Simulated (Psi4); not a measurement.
**UTPSS/def2-QZVPPD (sweep point 7) run of SiH (SMILES [SiH])**

What is the vertical ionisation energy of SiH at UTPSS/def2-QZVPPD (sweep point 7)? 

The calculation is run with Psi4 1.11.

## (1) The structure to begin with

SiH has 2 atoms, charge 0, and is taken as a doublet. As SMILES, `[SiH]`. Geometry: relaxed at GFN2-xTB.

Bond lengths: Si1–H2 1.517 Å.

## (2) The energy at UTPSS/def2-QZVPPD (sweep point 7)

File hsi.inp:

```
memory 1600 mb

molecule {
  0 2
  Si     0.000000     0.000000     0.000000
  H      0.000000     0.000000     1.516560
  units angstrom
  symmetry c1
}

set reference uks
set puream true
set scf_type pk
set dft_radial_points 99
set dft_spherical_points 590
set maxiter 150

energy("tpss/def2-QZVPPD")
```

Started as:

```bash
$ psi4 -i hsi.inp -o hsi.out -n 1
```

hsi.out:

```text
[...]
  Running in c1 symmetry.
[...]
  Nuclear repulsion =    4.885056278274516
[...]
  Multiplicity = 2
[...]
  Nalpha       = 8
  Nbeta        = 7
[...]
    Number of basis functions: 109
[...]
   @UKS iter   1:  -289.98582695980787   -3.09974e-01   3.06548e-03 ADIIS/DIIS
[...]
   @UKS iter   7:  -290.02090027310356   -2.02548e-07   8.97244e-07 DIIS
[...]
   @S^2 Observed:                7.581390251E-01
[...]
    Orbital Energies [Eh]
    ---------------------
    Alpha Occupied:
       1A    -65.702214     2A     -5.139261     3A     -3.519975
       4A     -3.513740     5A     -3.507734     6A     -0.453339
       7A     -0.255289     8A     -0.171262
    Alpha Virtual:
       9A     -0.149449    10A     -0.002640    11A      0.018448
      12A      0.056855    13A      0.057226    14A      0.059546
      15A      0.059605    16A      0.060940    17A      0.094446
      18A      0.098575    19A      0.123598    20A      0.186718
      21A      0.190674    22A      0.200622    23A      0.206165
      24A      0.213923    25A      0.250334    26A      0.251995
[...]
  @UKS Final Energy:  -290.02090027310356
   => Energetics <=
    Nuclear Repulsion Energy =              4.8850562782745159
    One-Electron Energy =                -411.0581648078894546
    Two-Electron Energy =                 137.3669021145517490
    DFT Exchange-Correlation Energy =     -21.2146938580404054
    Empirical Dispersion Energy =           0.0000000000000000
    VV10 Nonlocal Energy =                  0.0000000000000000
    Total Energy =                       -290.0209002731035639
[...]
 Multipole Moments:
 ------------------------------------------------------------------------------------
     Multipole            Electronic (a.u.)      Nuclear  (a.u.)        Total (a.u.)
 ------------------------------------------------------------------------------------
 L = 1.  Multiply by 2.5417464519 to convert [e a0] to [Debye]
 Dipole X            :         -0.0000000            0.0000000           -0.0000000
 Dipole Y            :         -0.0000000            0.0000000           -0.0000000
 Dipole Z            :         -1.3011817            1.3711443            0.0699627
 Magnitude           :                                                    0.0699627
[...]
```

It took 17 s on 1 thread of Intel Xeon 6975P-C (Granite Rapids), shared host; peak memory 0.62 GiB.

## (3) The singlet cation

File input.dat:

```
memory 1600 mb

molecule {
  1 1
  Si     0.000000     0.000000     0.000000
  H      0.000000     0.000000     1.516560
  symmetry c1
}

set globals {
  basis def2-QZVPPD
  puream true
  scf_type pk
  dft_radial_points 99
  dft_spherical_points 590
}

energy("tpss")
```

Started as:

```bash
$ psi4 -n 1 input.dat output.dat
```

output.dat:

```text
[...]
  Running in c1 symmetry.
[...]
  Nuclear repulsion =    4.885056278274516
[...]
  Multiplicity = 1
[...]
  Nalpha       = 7
  Nbeta        = 7
[...]
    Number of basis functions: 109
[...]
   @RKS iter   1:  -289.70816432971185   -3.23116e-02   2.39854e-03 DIIS/ADIIS
[...]
   @RKS iter   6:  -289.72407427719730   -5.71358e-08   9.71606e-07 DIIS
[...]
    Orbital Energies [Eh]
    ---------------------
    Doubly Occupied:
       1A    -66.059502     2A     -5.489717     3A     -3.869042
       4A     -3.869042     5A     -3.854341     6A     -0.738621
       7A     -0.532391
[...]
  @RKS Final Energy:  -289.72407427719730
   => Energetics <=
    Nuclear Repulsion Energy =              4.8850562782745159
    One-Electron Energy =                -406.1144396153496814
    Two-Electron Energy =                 132.4613979738771263
    DFT Exchange-Correlation Energy =     -20.9560889139993058
    Empirical Dispersion Energy =           0.0000000000000000
    VV10 Nonlocal Energy =                  0.0000000000000000
    Total Energy =                       -289.7240742771973032
[...]
 Multipole Moments:
 ------------------------------------------------------------------------------------
     Multipole            Electronic (a.u.)      Nuclear  (a.u.)        Total (a.u.)
 ------------------------------------------------------------------------------------
 L = 1.  Multiply by 2.5417464519 to convert [e a0] to [Debye]
 Dipole X            :         -0.0000000            0.0000000           -0.0000000
 Dipole Y            :          0.0000000            0.0000000            0.0000000
 Dipole Z            :         -1.1862291            1.3711443            0.1849153
 Magnitude           :                                                    0.1849153
[...]
```

Run time: 11 s. Hardware: 1 thread of Intel Xeon 6975P-C (Granite Rapids), shared host; peak memory 0.61 GiB.

## (4) Results

Level: UTPSS/def2-QZVPPD (sweep point 7).

```
                                          quantity          value
                         doublet SiH: total energy  -290.02090 Eh
                        doublet SiH: dipole moment         0.18 D
   doublet SiH: HOMO energy (highest over α and β)       -4.66 eV
    doublet SiH: LUMO energy (lowest over α and β)       -4.07 eV
                                 doublet SiH: ⟨S²⟩          0.758
                      singlet cation: total energy  -289.72407 Eh
                       singlet cation: HOMO energy      -14.49 eV
                       singlet cation: LUMO energy      -11.41 eV
                     singlet cation: HOMO–LUMO gap        3.08 eV
vertical ionisation energy (to the singlet cation)       8.077 eV
```

What this shows: The vertical ionisation energy comes to 8.08 eV (186 kcal/mol). Only the singlet of the ionised species was computed; a triplet could lie lower.
